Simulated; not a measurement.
Lattice constant a (Å) of 26 elemental solids other than molecular ones, computed with PBEsol (plane waves, PAW) and with r²SCAN (PAW). The set holds measured phases with no doubt noted on the run or the magnetic state but for the caveats below. 198 more of the class have both values but aren't in it, for one of these reasons: built or high-temperature cells, doubts on the run or the magnetic state, unlike cells, values of zero, layered or molecular crystals, cells that aren't cubic. Solids without a value at one level (not run, failed, or a magnetic order lost), or held back for tests, aren't counted.

All rows, in order of the shift (worked out from unrounded values):

```
solid                 PBEsol  r²SCAN  shift (%)
--------------------  ------  ------  ---------
fcc Al                 4.014   3.992      -0.55
diamond-structure Ge   5.675   5.675      -0.01
fcc Ir                 3.830   3.844      +0.37
fcc Cu                 3.563   3.577      +0.38
grey tin (α-Sn)        6.539   6.566      +0.42
fcc Ni                 3.463   3.478      +0.43
bcc W                  3.154   3.169      +0.47
fcc Rh                 3.780   3.800      +0.53
fcc Pt                 3.918   3.940      +0.56
bcc Mo                 3.130   3.151      +0.68
bcc Ta                 3.281   3.305      +0.73
bcc V                  2.959   2.982      +0.80
fcc Pd                 3.876   3.908      +0.85
bcc Nb                 3.271   3.303      +0.98
fcc Au                 4.083   4.125      +1.03
fcc Pb                 4.933   4.994      +1.22
fcc Ag                 4.054   4.104      +1.24
bcc Na                 4.171   4.223      +1.26
bcc Li                 3.434   3.477      +1.26
fcc Ca                 5.455   5.568      +2.06
bcc K                  5.215   5.348      +2.55
bcc Fe                 2.788   2.866      +2.81
fcc Sr                 5.922   6.101      +3.02
bcc Rb                 5.569   5.747      +3.19
bcc Ba                 4.881   5.070      +3.88
bcc Cs                 6.012   6.273      +4.34
```

The shift from PBEsol to r²SCAN has a median of +0.91 %, and eight in ten lie between +0.37 % and +3.11 %; r²SCAN is the larger in 24 of 26.

The program's runs of these crystals have no spin polarisation, but for bcc Fe, fcc Ni. A magnetic state wasn't tried for fcc Pd, bcc V, fcc Pt, fcc Rh with meta-GGA or hybrid levels, which favour moments.

Density-functional runs with spin start from parallel moments for bcc Fe, parallel moments for fcc Ni.

Spin–orbit coupling is left out, also for the solids with elements from indium on (bcc Ta, fcc Pt, bcc Ba, grey tin (α-Sn), bcc W, fcc Ir, bcc Cs, fcc Pb, fcc Au); its size isn't shown.

Caveats: the gap of the solid is closed in this run (PBEsol: diamond-structure Ge). The program's density-functional and Hartree–Fock values are scalar-relativistic unless marked +SOC, with PAW data made under PBE.

The program is an electronic-structure code.
